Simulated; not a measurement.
Molecule: C2H7Si (charge 0, doublet). SMILES: [CH2]C[SiH3]
Structure (B3LYP-D3(BJ)/def2-TZVP minimum search):
```
C
H 1 1.0940
H 1 1.0940 2 107.69
C 1 1.4754 2 112.03 3 123.64
H 4 1.0808 1 120.72 2 -155.69
H 4 1.0808 5 117.79 1 170.08
Si 1 1.9041 2 107.11 3 -114.92
H 7 1.4816 1 109.67 2 -62.55
H 7 1.4816 8 108.94 1 120.04
H 7 1.4863 8 108.84 9 118.55
```
Charge 0, spin multiplicity 2.

Wanted: enthalpy of formation at 298 K, in kcal/mol. Terms: UHF or UKS for open shells; valence correlation only; no spin-orbit coupling; non-relativistic; 6-31G* and kin with 6d, 5d where marked; dispersion terms only where a functional's name holds one. CBS marks a two-point X^-3 extrapolation of the correlation energy; Hartree-Fock from the larger set. First-principles rows: single points at B3LYP-D3(BJ) geometries, with unscaled harmonic terms from B3LYP/6-31G* at its own minima, enthalpies of formation by atomisation with measured atoms.

| species | coefficient | E at B3LYP/6-31G*, Eh | E at wB97X-V/def2-TZVPD, Eh | H(298 K) - E, kcal/mol |
|---|---|---|---|---|
| [CH2]C[SiH3] | +1 | -369.85241 | -369.81565 | 51.60 |
| C atom | -2 | -37.84628 | -37.84665 | - |
| H atom | -7 | -0.50027 | -0.50049 | - |
| Si atom | -1 | -289.37173 | -289.31750 | - |

The atoms take no thermal term, since their enthalpies of formation at 0 K are used: the result is the sum of coefficient times E, plus the molecule's thermal term, plus number times (enthalpy of formation minus H(298) - H(0)) over the atoms. Measured values of the atoms (G2/97 table in ASE), kcal/mol:

```csv
atom,number,enthalpy of formation of the gas at 0 K,H(298) - H(0) of the element's standard state
C,2,169.98,0.25
H,7,51.63,1.01
Si,1,106.60,0.76
```

Coupled cluster is a level with limits of its own, used here on species with T1 under 0.025 (0.045 for open shells) and stable references: CCSD(T)/CBS(aug-cc-pV(T+d)Z,aug-cc-pV(Q+d)Z). Value to compare with, CCSD(T)/CBS(aug-cc-pV(T+d)Z,aug-cc-pV(Q+d)Z): 37.8 kcal/mol. 1 Eh = 627.5095 kcal/mol.

Q: Work the quantity out at each level, and compare with CCSD(T)/CBS(aug-cc-pV(T+d)Z,aug-cc-pV(Q+d)Z).

A: 
- B3LYP/6-31G*: the sum of coefficient times E is -1.28623 Eh, or -807.12 kcal/mol; the thermal terms add 51.60; the atoms' measured terms add 799.64. Result: 44.1 kcal/mol. Its difference against CCSD(T)/CBS(aug-cc-pV(T+d)Z,aug-cc-pV(Q+d)Z) is 6.3 kcal/mol.
- wB97X-V/def2-TZVPD: the sum of coefficient times E is -1.30142 Eh, or -816.65 kcal/mol; the thermal terms add 51.60; the atoms' measured terms add 799.64. Result: 34.6 kcal/mol. Its difference against CCSD(T)/CBS(aug-cc-pV(T+d)Z,aug-cc-pV(Q+d)Z) is -3.2 kcal/mol.
